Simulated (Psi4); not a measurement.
# One shape, several levels: [PH4]+ (SMILES [PH4+])

We compute a comparison of 6 runs (HF/STO-3G, HF/def2-SVP, SVWN5/6-31G, B3LYP/6-31G**, PBE0/def2-SVP, PBE/def2-TZVP) of [PH4]+. 

The calculation is run with Psi4 1.11.

8 further runs of the same task are left out: 8 set aside as unsound or not needed.

### Step 1. The molecule

[PH4]+ has 5 atoms, charge +1, and is taken as a singlet. SMILES: `[PH4+]`. The coordinates come from a GFN2-xTB relaxation.

Bond lengths: P1–H2 1.375 Å, P1–H3 1.375 Å, P1–H4 1.375 Å, P1–H5 1.375 Å. Angles: H2–P1–H3 109.5°, H2–P1–H4 109.5°, H2–P1–H5 109.5°, H3–P1–H4 109.5°, H3–P1–H5 109.5°, H4–P1–H5 109.5°.

### Step 2. The energy at HF/STO-3G (run 1)

Input file run.py:

```python
import psi4

psi4.set_memory(1600000000)
psi4.set_num_threads(1)
psi4.set_output_file('h4p.out', False)

geom = psi4.geometry("""
1 1
P     -0.000020     0.000000     0.000050
H      1.357460    -0.061330     0.210450
H     -0.617320    -1.016050     0.691010
H     -0.261860    -0.133750    -1.343340
H     -0.478250     1.211140     0.441830
symmetry c1
""")

options = {'basis': 'STO-3G', 'reference': 'rhf', 'puream': True, 'e_convergence': 1e-09, 'd_convergence': 1e-08, 'scf_type': 'pk'}
psi4.set_options(options)

result, w = psi4.energy('scf', return_wfn=True)
psi4.oeprop(w, 'MAYER_INDICES', 'DIPOLE', 'WIBERG_LOWDIN_INDICES', title='SCF')
print('E =', round(result, 9))
```

Started as:

```bash
$ python run.py
```

h4p.out:

```text
[...]
  Running in c1 symmetry.
[...]
  Nuclear repulsion =   24.503795143253772
[...]
  Multiplicity = 1
[...]
  Nalpha       = 9
  Nbeta        = 9
[...]
    Number of basis functions: 13
[...]
   @RHF iter   1:  -339.01217056133299   -8.66125e-01   9.91309e-03 ADIIS/DIIS
[...]
   @RHF iter   6:  -339.02488809459987   -2.84217e-13   1.90219e-09 DIIS
[...]
    Orbital Energies [Eh]
    ---------------------
    Doubly Occupied:
       1A    -79.426191     2A     -7.714863     3A     -5.542705
       4A     -5.542705     5A     -5.542704     6A     -1.180052
       7A     -0.827605     8A     -0.827583     9A     -0.827535
[...]
  @RHF Final Energy:  -339.02488809459987
   => Energetics <=
    Nuclear Repulsion Energy =             24.5037951432537717
    One-Electron Energy =                -512.1934802091416259
    Two-Electron Energy =                 148.6647969712880126
    Total Energy =                       -339.0248880945998167
[...]
 Multipole Moments:
 ------------------------------------------------------------------------------------
     Multipole            Electronic (a.u.)      Nuclear  (a.u.)        Total (a.u.)
 ------------------------------------------------------------------------------------
 L = 1.  Multiply by 2.5417464519 to convert [e a0] to [Debye]
 Dipole X            :         -0.0001289            0.0000942           -0.0000348
 Dipole Y            :         -0.0000425            0.0000086           -0.0000340
 Dipole Z            :          0.0001535           -0.0002140           -0.0000605
 Magnitude           :                                                    0.0000777
[...]
```

On the terminal:

```text
E = -339.024888095
```

It took 1.3 s on 1 thread of Intel Xeon 6975P-C (Granite Rapids), shared host; peak memory 0.18 GiB.

### Step 3. Energy and forces at HF/def2-SVP (run 2)

Input file job.dat:

```
memory 1600 mb

molecule {
  1 1
  P
  H 1 r2
  H 1 r3 2 a3
  H 1 r4 2 a4 3 d4
  H 1 r5 2 a5 4 d5

  r2 = 1.375057
  r3 = 1.375079
  a3 = 109.47152
  r4 = 1.375189
  a4 = 109.45733
  d4 = -120.00612
  r5 = 1.375039
  a5 = 109.4797
  d5 = -119.99432
  symmetry c1
  no_reorient
  no_com
}

set reference rhf
set puream true
set e_convergence 1e-09
set d_convergence 1e-08
set scf_type pk

e, wfn = gradient('hf/def2-SVP', return_wfn=True)
oeprop(wfn, 'DIPOLE', 'MAYER_INDICES', 'QUADRUPOLE')
```

Started as:

```bash
$ psi4 -i job.dat -o job.out -n 1
```

job.out:

```text
[...]
  Running in c1 symmetry.
[...]
  Nuclear repulsion =   24.503799334939053
[...]
  Multiplicity = 1
[...]
  Nalpha       = 9
  Nbeta        = 9
[...]
    Number of basis functions: 38
[...]
   @RHF iter   1:  -342.63421965826154    1.52619e-01   5.15920e-03 DIIS/ADIIS
[...]
   @RHF iter   8:  -342.67936854048821   -2.16005e-12   2.60131e-09 DIIS
[...]
    Orbital Energies [Eh]
    ---------------------
    Doubly Occupied:
       1A    -80.247097     2A     -7.818306     3A     -5.718585
       4A     -5.718585     5A     -5.718584     6A     -1.184611
       7A     -0.844535     8A     -0.844515     9A     -0.844469
[...]
  @RHF Final Energy:  -342.67936854048821
   => Energetics <=
    Nuclear Repulsion Energy =             24.5037993349390533
    One-Electron Energy =                -516.4877621943107897
    Two-Electron Energy =                 149.3045943188834883
    Total Energy =                       -342.6793685404882126
[...]
  -Total Gradient:
     Atom            X                  Y                   Z
    ------   -----------------  -----------------  -----------------
       1        0.000071322380     0.000027183914     0.000016173838
       2       -0.000016997795    -0.000002940477    -0.008758402529
       3        0.000013070394    -0.008243882938     0.002918195061
       4        0.007092782252     0.004083360641     0.002909626886
       5       -0.007160177231     0.004136278860     0.002914406744
[...]
 Multipole Moments:
 ------------------------------------------------------------------------------------
     Multipole            Electronic (a.u.)      Nuclear  (a.u.)        Total (a.u.)
 ------------------------------------------------------------------------------------
 L = 1.  Multiply by 2.5417464519 to convert [e a0] to [Debye]
 Dipole X            :          0.0001537           -0.0001739           -0.0000203
 Dipole Y            :          0.0001565           -0.0001441            0.0000124
 Dipole Z            :         -0.0000907            0.0000602           -0.0000304
 Magnitude           :                                                    0.0000386
 L = 2.  Multiply by 1.3450342976 to convert [e a0^2] to [Debye ang]
 Quadrupole XX       :        -17.2502898            9.0033370           -8.2469528
 Quadrupole XY       :         -0.0012854            0.0016282            0.0003428
[...]
```

It took 1.3 s on 1 thread of Intel Xeon 6975P-C (Granite Rapids), shared host; peak memory 0.2 GiB.

Run 3 isn't shown in full; the table further down has it.

### Step 4. Energy and forces at B3LYP/6-31G(d,p) (spherical functions) (run 4)

Input file h4p.xyz:

```xyz
5
H4P
P     -0.000020     0.000000     0.000050
H      1.357460    -0.061330     0.210450
H     -0.617320    -1.016050     0.691010
H     -0.261860    -0.133750    -1.343340
H     -0.478250     1.211140     0.441830
```

Input file h4p.py:

```python
import psi4

psi4.set_memory(1600000000)
psi4.set_num_threads(1)
psi4.core.set_output_file('h4p.out', False)

with open('h4p.xyz') as f:
    atoms = ''.join(f.readlines()[2:])
molecule = psi4.geometry('1 1\n' + atoms + 'symmetry c1')

psi4.set_options({
    'basis': '6-31G**',
    'reference': 'rks',
    'puream': True,
    'e_convergence': 1e-09,
    'd_convergence': 1e-08,
    'scf_type': 'pk',
    'dft_radial_points': 99,
    'dft_spherical_points': 590,
})

result, w = psi4.gradient('b3lyp', molecule=molecule, return_wfn=True)
psi4.oeprop(w, 'LOWDIN_CHARGES', 'MAYER_INDICES', 'MULLIKEN_CHARGES')
print('gradient / Eh bohr^-1')
print(result.np.round(6))
print(f'energy = {w.energy():.10f} Eh')
```

Started as:

```bash
$ python h4p.py
```

h4p.out:

```text
[...]
  Running in c1 symmetry.
[...]
  Nuclear repulsion =   24.503795143253772
[...]
  Multiplicity = 1
[...]
  Nalpha       = 9
  Nbeta        = 9
[...]
    Number of basis functions: 38
[...]
   @RKS iter   1:  -343.44668252938158    1.47103e-01   1.94977e-03 DIIS/ADIIS
[...]
   @RKS iter   6:  -343.45011410351174   -1.23919e-11   6.09457e-09 DIIS
[...]
    Orbital Energies [Eh]
    ---------------------
    Doubly Occupied:
       1A    -77.387412     2A     -6.879369     3A     -5.039263
       4A     -5.039263     5A     -5.039263     6A     -0.974001
       7A     -0.703286     8A     -0.703270     9A     -0.703233
[...]
  @RKS Final Energy:  -343.45011410351174
   => Energetics <=
    Nuclear Repulsion Energy =             24.5037951432537717
    One-Electron Energy =                -516.9130965911546127
    Two-Electron Energy =                 168.7002434437960403
    DFT Exchange-Correlation Energy =     -19.7410560994069115
    Empirical Dispersion Energy =           0.0000000000000000
    VV10 Nonlocal Energy =                  0.0000000000000000
    Total Energy =                       -343.4501141035117371
[...]
 Multipole Moments:
 ------------------------------------------------------------------------------------
     Multipole            Electronic (a.u.)      Nuclear  (a.u.)        Total (a.u.)
 ------------------------------------------------------------------------------------
 L = 1.  Multiply by 2.5417464519 to convert [e a0] to [Debye]
 Dipole X            :         -0.0001144            0.0000942           -0.0000203
 Dipole Y            :         -0.0000242            0.0000086           -0.0000156
 Dipole Z            :          0.0001976           -0.0002140           -0.0000164
 Magnitude           :                                                    0.0000304
[...]
  -Total Gradient:
     Atom            X                  Y                   Z
    ------   -----------------  -----------------  -----------------
       1        0.000007222137     0.000019878120     0.000070693443
       2       -0.012479862210     0.000556636082    -0.001948005943
       3        0.005671406836     0.009339323671    -0.006336512621
       4        0.002409553451     0.001231666108     0.012279551265
       5        0.004391760729    -0.011147008710    -0.004065553660
[...]
  Mulliken Charges: (a.u.)
   Center  Symbol    Alpha    Beta     Spin     Total
       1     P     7.26183  7.26183  0.00000  0.47634
       2     H     0.43455  0.43455  0.00000  0.13091
       3     H     0.43454  0.43454  0.00000  0.13092
       4     H     0.43454  0.43454  0.00000  0.13092
       5     H     0.43455  0.43455  0.00000  0.13091
   Total alpha =  9.00000, Total beta =  9.00000, Total charge =  1.00000
  Lowdin Charges: (a.u.)
   Center  Symbol    Alpha    Beta     Spin     Total
       1     P     7.15541  7.15541  0.00000  0.68919
[...]
```

Standard output:

```text
gradient / Eh bohr^-1
[[ 7.0000e-06  2.0000e-05  7.1000e-05]
 [-1.2480e-02  5.5700e-04 -1.9480e-03]
 [ 5.6710e-03  9.3390e-03 -6.3370e-03]
 [ 2.4100e-03  1.2320e-03  1.2280e-02]
 [ 4.3920e-03 -1.1147e-02 -4.0660e-03]]
energy = -343.4501141035 Eh
```

It took 3.9 s on 1 thread of Intel Xeon 6975P-C (Granite Rapids), shared host; peak memory 0.52 GiB.

Run 5 isn't shown in full; the table further down has it.

### Step 5. Energy and gradient at PBE/def2-TZVP (run 6)

Input file input.dat:

```
memory 1.6 GB

molecule {
  1 1
  P     -0.00003779     0.00000000     0.00009449
  H      2.56522763    -0.11589690     0.39769286
  H     -1.16656573    -1.92005623     1.30581965
  H     -0.49484368    -0.25275087    -2.53854469
  H     -0.90376152     2.28872290     0.83493769
  units au
  symmetry c1
  no_reorient
  no_com
}

set globals {
  puream               true
  e_convergence        1e-09
  d_convergence        1e-08
  scf_type             pk
  dft_radial_points    99
  dft_spherical_points 590
}

e_tot, wfn = gradient('pbe/def2-TZVP', return_wfn=True)
oeprop(wfn, 'LOWDIN_CHARGES', 'QUADRUPOLE', 'DIPOLE', title='PBE')
print_variables()
```

Started as:

```bash
$ psi4 -n 1 input.dat output.dat
```

output.dat:

```text
[...]
  Running in c1 symmetry.
[...]
  Nuclear repulsion =   24.503795148253730
[...]
  Multiplicity = 1
[...]
  Nalpha       = 9
  Nbeta        = 9
[...]
    Number of basis functions: 61
[...]
   @RKS iter   1:  -343.25890547817136    1.68290e-01   5.70310e-03 DIIS/ADIIS
[...]
   @RKS iter   8:  -343.28438579401842   -3.41061e-13   7.63243e-09 DIIS
[...]
    Orbital Energies [Eh]
    ---------------------
    Doubly Occupied:
       1A    -76.614418     2A     -6.623212     3A     -4.837787
       4A     -4.837786     5A     -4.837786     6A     -0.909119
       7A     -0.657752     8A     -0.657737     9A     -0.657703
[...]
  @RKS Final Energy:  -343.28438579401842
   => Energetics <=
    Nuclear Repulsion Energy =             24.5037951482537295
    One-Electron Energy =                -517.0954905097707979
    Two-Electron Energy =                 173.6077617217370914
    DFT Exchange-Correlation Energy =     -24.3004521542384744
    Empirical Dispersion Energy =           0.0000000000000000
    VV10 Nonlocal Energy =                  0.0000000000000000
    Total Energy =                       -343.2843857940184193
[...]
  -Total Gradient:
     Atom            X                  Y                   Z
    ------   -----------------  -----------------  -----------------
       1        0.000007893684     0.000019623699     0.000067589010
       2       -0.016359802139     0.000732516726    -0.002548438734
       3        0.007435910440     0.012242985959    -0.008312273324
       4        0.003157192865     0.001613162033     0.016121074592
       5        0.005758819175    -0.014608224098    -0.005328017868
[...]
 Multipole Moments:
 ------------------------------------------------------------------------------------
     Multipole            Electronic (a.u.)      Nuclear  (a.u.)        Total (a.u.)
 ------------------------------------------------------------------------------------
 L = 1.  Multiply by 2.5417464519 to convert [e a0] to [Debye]
 Dipole X            :          0.0004578           -0.0005101           -0.0000523
 Dipole Y            :         -0.0000368            0.0000189           -0.0000179
 Dipole Z            :         -0.0012705            0.0013229            0.0000523
 Magnitude           :                                                    0.0000761
 L = 2.  Multiply by 1.3450342976 to convert [e a0^2] to [Debye ang]
 Quadrupole XX       :        -16.9503172            9.0029236           -7.9473936
 Quadrupole XY       :          0.0006434           -0.0008176           -0.0001743
[...]
```

Wall time 6.3 s (1 thread of Intel Xeon 6975P-C (Granite Rapids), shared host); peak memory 0.72 GiB.

### Step 6. The series

```
run                                level      task         integration grid  energy (Eh)  HOMO energy (eV)  LUMO energy (eV)  HOMO–LUMO gap (eV)  wall time
  1                            HF/STO-3G    energy                        –  -339.024888            -22.52              4.84               27.36      1.3 s
  2                          HF/def2-SVP  gradient                        –  -342.679369            -22.98             -1.57               21.41      1.3 s
  3                          SVWN5/6-31G    energy  99 radial × 590 angular  -342.070739            -18.01             -6.09               11.91      1.9 s
  4  B3LYP/6-31G** (spherical functions)  gradient  99 radial × 590 angular  -343.450114            -19.14             -5.95               13.18      3.9 s
  5                        PBE0/def2-SVP  gradient  99 radial × 590 angular  -343.200707            -19.38             -5.46               13.92      4.5 s
  6                        PBE/def2-TZVP  gradient  99 radial × 590 angular  -343.284386            -17.90             -7.06               10.84      6.3 s
```

### Step 7. Outcome

```
                       quantity          value
            run 6: total energy  -343.28439 Eh
             run 6: HOMO energy      -17.90 eV
             run 6: LUMO energy       -7.06 eV
           run 6: HOMO–LUMO gap       10.84 eV
run 6: largest force on an atom     0.853 eV/Å
```

What this shows: The HOMO–LUMO gap runs from 10.84 eV (PBE/def2-TZVP) to 27.36 eV (HF/STO-3G). The two ends differ in method and basis. Totals of different functionals can't be ranked against each other. In run 1 the basis is minimal, so the values are rough. All runs together took 19 s, the longest 6.3 s.
